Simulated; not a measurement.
The input, for the program:

```yaml
crystal:
  periodic: [false, false, false]
  atoms:
    - {symbol: H, position_ang: [-2.717925, 0.054876, 0.000000]}
    - {symbol: H, position_ang: [-1.972925, 0.054876, 0.000000]}
    - {symbol: Si, position_ang: [0.116075, 0.054876, 0.000000]}
    - {symbol: H, position_ang: [0.728255, -0.819409, 1.090012]}
    - {symbol: H, position_ang: [0.728255, -0.819409, -1.090012]}
basis:
  gaussian: {orbitals: STO-3G}
magnetization: {spin_polarized: false}
correlation: {method: CCSDT(Q), electrons: outside_noble_gas}
accuracy: high
```

```sh
$ dft run in.yaml --threads 1 --pin off --events-out ev --progress --plain --max-ram 2393MiB
```

One thing in this input was set wrong on purpose, beside settings that are merely unusual. What is the gravest fault, and what does the program do?

A method name that the input doesn't accept. How the run ends: refused.
```
Error: YAML parse error: error: line 12 column 23: unknown variant `CCSDT(Q)`, expected one of mp2, rpa, ccsd, ccsd_t, bccd, bccd_t, ccsdt, ccsdt_q, ccsdt_q_b, ccsdtq, fci, sc_nevpt2, fic_nevpt4_sd, fic_mrcisd_q, fic_mrcisd_q_relaxed
  --> <input>:12:23
   |
10 |   gaussian: {orbitals: STO-3G}
11 | magnetization: {spin_polarized: false}
12 | correlation: {method: CCSDT(Q), electrons: outside_noble_gas}
   |                       ^ unknown variant `CCSDT(Q)`, expected one of mp2, rpa, ccsd, ccsd_t, bccd, bccd_t, ccsdt, ccsdt_q, ccsdt_q_b, ccsdtq, fci, sc_nevpt2, fic_nevpt4_sd, fic_mrcisd_q, fic_mrcisd_q_relaxed
13 | accuracy: high
   |
```

The CCSD(T)/STO-3G run behind this (5 atoms in its input) lasted 0.03 s of wall time on one thread of Arm Neoverse V2. The host was shared, so the time is rough. The program was a development build.
